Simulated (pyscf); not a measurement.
9 silicon, germanium or tin steps of one kind (substitution at C, radical): reaction energy in kcal/mol, from the separated reactants or the lowest minimum found. Single points on ωB97X-D3(BJ)/def2-SVP structures (PySCF, gas phase). Functionals in def2-TZVP; the last column is ωB97M-D3(BJ)/def2-TZVP. Rows were drawn at random from the steps of this kind and element class whose saddle was verified and whose references are stable.

```json
[
 {"step": "`[CH3][CH2][SiH3]` + `[H]` [doublet] -> `[CH4]` + `[CH2][SiH3]` [doublet]", "PBE": "-18.6", "M06-2X": "-18.5", "PBE0-D3(BJ)": "-17.8", "ωB97M-D3(BJ)": "-19.1"},
 {"step": "`[F][C]([F])([F])[O][Si]([F])([F])[F]` + `[F]` [doublet] → `[O][Si]([F])([F])[F]` [doublet] + `[F][C]([F])([F])[F]`", "PBE": "-18.0", "M06-2X": "-10.7", "PBE0-D3(BJ)": "-12.3", "ωB97M-D3(BJ)": "-12.2"},
 {"step": "`[CH3][SnH3]` + `[CH3]` [doublet] → `[CH3][CH3]` + `[SnH3]` [doublet]", "PBE": "-26.8", "M06-2X": "-28.7", "PBE0-D3(BJ)": "-25.5", "ωB97M-D3(BJ)": "-26.4"},
 {"step": "`[CH3][CH2][SiH3]` + `[H]` [doublet] -> `[CH3]` [doublet] + `[CH3][SiH3]`", "PBE": "-13.9", "M06-2X": "-14.2", "PBE0-D3(BJ)": "-13.7", "ωB97M-D3(BJ)": "-15.1"},
 {"step": "`[CH3][Sn]([Cl])([Cl])[Cl]` + `[H]` [doublet] → `[CH4]` + `[Cl][Sn]([Cl])[Cl]` [doublet]", "PBE": "-45.3", "M06-2X": "-42.6", "PBE0-D3(BJ)": "-40.6", "ωB97M-D3(BJ)": "-42.0"},
 {"step": "`[CH3][Si]([CH3])([OH])[OH]` + `[H]` [doublet] -> `[CH4]` + `[CH3][Si]([OH])[OH]` [doublet]", "PBE": "-18.2", "M06-2X": "-14.8", "PBE0-D3(BJ)": "-14.6", "ωB97M-D3(BJ)": "-12.7"},
 {"step": "`[CH3][SiH]([Cl])[Cl]` + `[H]` [doublet] → `[CH4]` + `[Cl][SiH][Cl]` [doublet]", "PBE": "-19.1", "M06-2X": "-16.7", "PBE0-D3(BJ)": "-15.7", "ωB97M-D3(BJ)": "-14.5"},
 {"step": "`[CH3][SiH2][CH3]` + `[H]` [doublet] → `[CH4]` + `[CH3][SiH2]` [doublet]", "PBE": "-20.1", "M06-2X": "-19.1", "PBE0-D3(BJ)": "-18.1", "ωB97M-D3(BJ)": "-16.9"},
 {"step": "`[CH3][SiH2][Cl]` + `[H]` [doublet] -> `[CH4]` + `[SiH2][Cl]` [doublet]", "PBE": "-19.3", "M06-2X": "-17.9", "PBE0-D3(BJ)": "-16.9", "ωB97M-D3(BJ)": "-15.9"}
]
```

Differences from the last column (kcal/mol): PBE: mean -2.7, median -3.3, mean size 3.1, lower in 7 of 9; M06-2X: mean -0.9, median -2.0, mean size 1.6, lower in 6 of 9; PBE0-D3(BJ): mean -0.1, median -0.1, mean size 1.2, lower in 5 of 9. PBE is closest for row 3 (0.5 kcal/mol apart) and farthest for row 2 (5.8 kcal/mol). PBE, r²SCAN and M06-2X carry no added dispersion term. The last column is a level with limits of its own. Left out: the spin-orbit lowering of F. Elements past Kr carry the def2 core potentials, without spin-orbit coupling.
